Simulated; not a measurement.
Nudged elastic band run: ClFH₄Si

Input:

```yaml
crystal:
  periodic: [false, false, false]
  atoms:
    - { symbol: Si, position_ang: [-0.240868, -0.259722, -0.035543] }
    - { symbol: H, position_ang: [-0.542744, -0.462113, 1.402264] }
    - { symbol: Cl, position_ang: [1.841444, -0.173586, -0.264982] }
    - { symbol: H, position_ang: [-0.819592, 0.998082, -0.567899] }
    - { symbol: H, position_ang: [-0.696205, -1.427469, -0.837371] }
    - { symbol: F, position_ang: [0.984685, 2.054629, 1.590448] }
    - { symbol: H, position_ang: [1.63568, 1.576379, 1.130384] }
basis:
  gaussian: { orbitals: def2-SVP }
hamiltonian:
  xc: pbe0
  dispersion: d4
neb:
  order_check: false
  images: 5
  f_tol: 0.03
  max_iterations: 60
  final_atoms:
    - { symbol: Si, position_ang: [0.01393122, 0.4518988, -0.65591284] }
    - { symbol: H, position_ang: [0.81343166, -0.25736727, 3.06728815] }
    - { symbol: Cl, position_ang: [1.87520498, -0.22951714, -1.1732258] }
    - { symbol: H, position_ang: [-0.60400331, 1.11455119, -1.82879528] }
    - { symbol: H, position_ang: [-0.79001909, -0.67131977, -0.11903141] }
    - { symbol: F, position_ang: [0.17770239, 1.56022048, 0.51388007] }
    - { symbol: H, position_ang: [0.67615215, 0.3377337, 2.61309812] }
  initial_path:
    images:
      - { positions_ang: [[-0.240868, -0.259722, -0.035543], [-0.542744, -0.462113, 1.402264], [1.841444, -0.173586, -0.264982], [-0.819592, 0.998082, -0.567899], [-0.696205, -1.427469, -0.837371], [0.984685, 2.054629, 1.590448], [1.63568, 1.576379, 1.130384]] }
      - { positions_ang: [[-0.15222123, -0.17230399, -0.03141155], [-0.39583628, -0.31147512, 1.52895563], [1.92046919, -0.11342252, -0.37320229], [-0.75539938, 1.06456586, -0.56127913], [-0.67299238, -1.34671512, -0.74651728], [0.98035529, 1.86735213, 1.27746032], [1.2380248, 1.31819876, 1.32329531]] }
      - { positions_ang: [[-0.06357446, -0.08488597, -0.02728011], [-0.24892856, -0.16083725, 1.65564725], [1.99949437, -0.05325905, -0.48142259], [-0.69120676, 1.13104972, -0.55465926], [-0.64977976, -1.26596124, -0.65566356], [0.97602557, 1.68007527, 0.96447263], [0.84036961, 1.06001852, 1.51620663]] }
      - { positions_ang: [[0.0250723, 0.00253204, -0.02314866], [-0.10202084, -0.01019937, 1.78233888], [2.07851956, 0.00690443, -0.58964288], [-0.62701415, 1.19753358, -0.54803938], [-0.62656714, -1.18520736, -0.56480984], [0.97169586, 1.4927984, 0.65148495], [0.44271441, 0.80183828, 1.70911794]] }
      - { positions_ang: [[0.02135861, 0.15232096, -0.23407005], [0.20312999, -0.09258867, 2.2106553], [2.01074803, -0.07190276, -0.78417052], [-0.61934387, 1.16987278, -0.97495802], [-0.68105112, -1.0139115, -0.41621703], [0.70703137, 1.51527243, 0.60561665], [0.52052699, 0.64713676, 2.01044467]] }
      - { positions_ang: [[0.01764492, 0.30210988, -0.44499145], [0.50828082, -0.17497797, 2.63897173], [1.94297651, -0.15070995, -0.97869816], [-0.61167359, 1.14221199, -1.40187665], [-0.7355351, -0.84261563, -0.26762422], [0.44236688, 1.53774645, 0.55974836], [0.59833957, 0.49243523, 2.31177139]] }
      - { positions_ang: [[0.01393122, 0.4518988, -0.65591284], [0.81343166, -0.25736727, 3.06728815], [1.87520498, -0.22951714, -1.1732258], [-0.60400331, 1.11455119, -1.82879528], [-0.79001909, -0.67131977, -0.11903141], [0.17770239, 1.56022048, 0.51388007], [0.67615215, 0.3377337, 2.61309812]] }
```

Run as:

```bash
$ dft run input.yaml --threads 1 --pin off --max-ram 2048MiB --backend cpu --events-out ev --progress --plain --runs-dir out
```

Output, in part (warnings, iteration lines, the closing report on the highest movable image, with atoms numbered from 0):

```
NEB end point (image 0): max|allowed force component| = 2.519e-2 eV/Å (the criterion of neb.relax_end_points is 1.000e-2)
NEB end point (image 6): max|allowed force component| = 1.762e-2 eV/Å (the criterion of neb.relax_end_points is 1.000e-2)
NEB iter   1: max|band force component| = 6.673e1 eV/Å  barrier→ = 7.6918 eV  barrier← = 8.5594 eV  Δτ_max = 0.2000 Å  (156 SCF iters)
NEB iter   2: max|band force component| = 2.250e0 eV/Å  barrier→ = 1.8478 eV  barrier← = 2.7154 eV  Δτ_max = 0.2000 Å  (138 SCF iters)
NEB iter   3: max|band force component| = 8.469e-1 eV/Å  barrier→ = 1.3941 eV  barrier← = 2.2617 eV  Δτ_max = 0.1999 Å  (133 SCF iters)
NEB iter   4: max|band force component| = 8.537e-1 eV/Å  barrier→ = 1.2353 eV  barrier← = 2.1029 eV  Δτ_max = 0.0989 Å  (125 SCF iters)
NEB iter   5: max|band force component| = 5.374e-1 eV/Å  barrier→ = 1.1872 eV  barrier← = 2.0548 eV  Δτ_max = 0.0996 Å  (118 SCF iters)
NEB iter   6: max|band force component| = 5.687e-1 eV/Å  barrier→ = 1.0273 eV  barrier← = 1.8948 eV  Δτ_max = 0.0499 Å  (118 SCF iters)
NEB iter   7: max|band force component| = 1.019e0 eV/Å  barrier→ = 0.9090 eV  barrier← = 1.7766 eV  CI = image 3  Δτ_max = 0.0506 Å  (113 SCF iters)
NEB iter   8: max|band force component| = 1.048e0 eV/Å  barrier→ = 1.0199 eV  barrier← = 1.8875 eV  CI = image 3  Δτ_max = 0.1026 Å  (116 SCF iters)
NEB iter   9: max|band force component| = 1.172e0 eV/Å  barrier→ = 1.2377 eV  barrier← = 2.1053 eV  CI = image 3  Δτ_max = 0.1301 Å  (115 SCF iters)
NEB iter  10: max|band force component| = 7.125e-1 eV/Å  barrier→ = 1.4585 eV  barrier← = 2.3261 eV  CI = image 3  Δτ_max = 0.0336 Å  (118 SCF iters)
NEB iter  11: max|band force component| = 2.854e-1 eV/Å  barrier→ = 1.4527 eV  barrier← = 2.3203 eV  CI = image 3  Δτ_max = 0.0349 Å  (112 SCF iters)
NEB iter  12: max|band force component| = 1.452e-1 eV/Å  barrier→ = 1.4458 eV  barrier← = 2.3134 eV  CI = image 3  Δτ_max = 0.0206 Å  (108 SCF iters)
NEB iter  13: max|band force component| = 9.010e-2 eV/Å  barrier→ = 1.4450 eV  barrier← = 2.3126 eV  CI = image 3  Δτ_max = 0.0277 Å  (109 SCF iters)
NEB iter  14: max|band force component| = 5.250e-2 eV/Å  barrier→ = 1.4442 eV  barrier← = 2.3118 eV  CI = image 3  Δτ_max = 0.0328 Å  (105 SCF iters)
NEB iter  15: max|band force component| = 5.680e-2 eV/Å  barrier→ = 1.4433 eV  barrier← = 2.3109 eV  CI = image 3  Δτ_max = 0.0165 Å  (111 SCF iters)
NEB iter  16: max|band force component| = 6.861e-2 eV/Å  barrier→ = 1.4426 eV  barrier← = 2.3101 eV  CI = image 3  Δτ_max = 0.0082 Å  (106 SCF iters)
NEB iter  17: max|band force component| = 6.554e-2 eV/Å  barrier→ = 1.4422 eV  barrier← = 2.3098 eV  CI = image 3  Δτ_max = 0.0165 Å  (101 SCF iters)
NEB iter  18: max|band force component| = 4.048e-2 eV/Å  barrier→ = 1.4415 eV  barrier← = 2.3091 eV  CI = image 3  Δτ_max = 0.0328 Å  (104 SCF iters)
NEB iter  19: max|band force component| = 4.357e-2 eV/Å  barrier→ = 1.4407 eV  barrier← = 2.3083 eV  CI = image 3  Δτ_max = 0.0634 Å  (112 SCF iters)
NEB iter  20: max|band force component| = 2.813e-2 eV/Å  barrier→ = 1.4403 eV  barrier← = 2.3079 eV  CI = image 3  Δτ_max = 0.0139 Å  (104 SCF iters)
NEB iter  21: max|band force component| = 3.730e-2 eV/Å  barrier→ = 1.4398 eV  barrier← = 2.3074 eV  CI = image 3  Δτ_max = 0.0652 Å  (22 SCF iters)
NEB iter  22: max|band force component| = 3.439e-2 eV/Å  barrier→ = 1.4393 eV  barrier← = 2.3069 eV  CI = image 3  Δτ_max = 0.0524 Å  (112 SCF iters)
NEB iter  23: max|band force component| = 2.012e-2 eV/Å  barrier→ = 1.4389 eV  barrier← = 2.3065 eV  CI = image 3  Δτ_max = 0.0224 Å  (105 SCF iters)
NEB iter  24: max|band force component| = 3.375e-2 eV/Å  barrier→ = 1.4383 eV  barrier← = 2.3059 eV  CI = image 3  Δτ_max = 0.0652 Å  (23 SCF iters)
NEB iter  25: max|band force component| = 3.251e-2 eV/Å  barrier→ = 1.4379 eV  barrier← = 2.3055 eV  CI = image 3  Δτ_max = 0.0653 Å  (117 SCF iters)
NEB iter  26: max|band force component| = 5.540e-2 eV/Å  barrier→ = 1.4381 eV  barrier← = 2.3057 eV  CI = image 3  Δτ_max = 0.0328 Å  (113 SCF iters)
NEB iter  27: max|band force component| = 3.356e-2 eV/Å  barrier→ = 1.4371 eV  barrier← = 2.3047 eV  CI = image 3  Δτ_max = 0.0164 Å  (114 SCF iters)
NEB iter  28: max|band force component| = 2.708e-2 eV/Å  barrier→ = 1.4368 eV  barrier← = 2.3043 eV  CI = image 3  Δτ_max = 0.0000 Å  (225 SCF iters)
Total energy: -23163.24790757 eV, -851.2336599897 hartree
Atom 0 at     0.203564     0.158561    -0.034514 Å, force    -0.003451     0.007299    -0.011052 eV/Å
Atom 1 at    -0.347378     0.041443     1.572293 Å, force    -0.003644    -0.000268     0.005548 eV/Å
Atom 2 at     2.012700    -0.133362    -1.005048 Å, force     0.002463     0.000645    -0.002307 eV/Å
Atom 3 at    -0.689253     1.150810    -0.672638 Å, force    -0.000164    -0.000915    -0.001380 eV/Å
Atom 4 at    -0.370132    -1.210623    -0.193923 Å, force     0.004112    -0.001545     0.003834 eV/Å
Atom 5 at     1.059625     1.472476     1.088327 Å, force     0.003162    -0.008014    -0.002263 eV/Å
Atom 6 at     0.293274     0.826896     1.662804 Å, force    -0.002479     0.002799     0.007620 eV/Å
Dipole moment:    -0.336276    -0.049237     0.212315 e Å
```

The run converged. The band force fell under the threshold earlier too, but the program's further tests of the path sent the band on. Neighbouring images differ by up to 2.1 eV, so the band resolves the path poorly. A vibrational analysis at the climbing image gives one clearly imaginary mode, 1102i cm⁻¹: a first-order saddle point. The orbitals stay closed-shell, which can raise the energy where a bond breaks towards radicals; this wasn't checked here.

Final band (atoms are numbered from 1 in the order of the input):

```json
{"image": "0", "path coordinate (Å)": "0.00", "energy (eV)": "0.00", "Si1–H2 (Å)": "1.48", "F6–H7 (Å)": "0.93", "Si1–F6 (Å)": "3.08"}
{"image": "1", "path coordinate (Å)": "0.92", "energy (eV)": "0.14", "Si1–H2 (Å)": "1.49", "F6–H7 (Å)": "0.92", "Si1–F6 (Å)": "3.00"}
{"image": "2", "path coordinate (Å)": "1.84", "energy (eV)": "0.36", "Si1–H2 (Å)": "1.51", "F6–H7 (Å)": "0.93", "Si1–F6 (Å)": "2.66"}
{"image": "3", "path coordinate (Å)": "2.75", "energy (eV)": "1.44", "Si1–H2 (Å)": "1.70", "F6–H7 (Å)": "1.16", "Si1–F6 (Å)": "1.93"}
{"image": "4", "path coordinate (Å)": "4.21", "energy (eV)": "-0.68", "Si1–H2 (Å)": "2.79", "F6–H7 (Å)": "2.05", "Si1–F6 (Å)": "1.62"}
{"image": "5", "path coordinate (Å)": "5.66", "energy (eV)": "-0.87", "Si1–H2 (Å)": "3.94", "F6–H7 (Å)": "2.45", "Si1–F6 (Å)": "1.62"}
{"image": "6", "path coordinate (Å)": "7.12", "energy (eV)": "-0.87", "Si1–H2 (Å)": "3.87", "F6–H7 (Å)": "2.48", "Si1–F6 (Å)": "1.62"}
```

Time of the run: 4.4 min on 1 thread of Arm Neoverse V1, with other jobs on the host, peak memory 0.13 GiB.
